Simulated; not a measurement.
A geometry optimisation was started from the structure below. C2F4 (intended: SMILES FC(F)=C(F)F), every atom displaced at random, sigma 0.20 A.

```xyz
6

F     -1.4194    -0.5635     0.8778
C     -0.8426     0.4065    -0.1610
F     -1.1327     0.5588    -1.2183
C      0.9645    -0.0572     0.1309
F      1.3364     0.3694    -1.0767
F      1.0937    -0.7141     1.4472
```
Charge 0, spin multiplicity 1.

Q: What does the optimisation end at, by PBE0-D3(BJ)/def2-TZVP, restricted as run?

A: After 7 energy evaluations the energy has fallen by 860.1 kJ/mol and the intended bonds are there. Against the start: Newly counted as bonds: C2–C4 (1.89 → 1.32 Å). The end point (D2h): minimum.

Final geometry:
Bonds (Å): F1–C2 1.310, C2–F3 1.310, C2–C4 1.320, C4–F5 1.310, C4–F6 1.310; angles (°): F1–C2–F3 113.3, F1–C2–C4 123.4, F3–C2–C4 123.4, C2–C4–F5 123.4, C2–C4–F6 123.4, F5–C4–F6 113.3.

Bonds are judged by distance (1.2 times the sum of covalent radii, 1.32 for bridging hydrogen, 1.5 where pieces are held stiffly; atoms across a flat four-ring of two O, N, S or halogen bridges, and doubly bridged s-block atoms, are not joined).
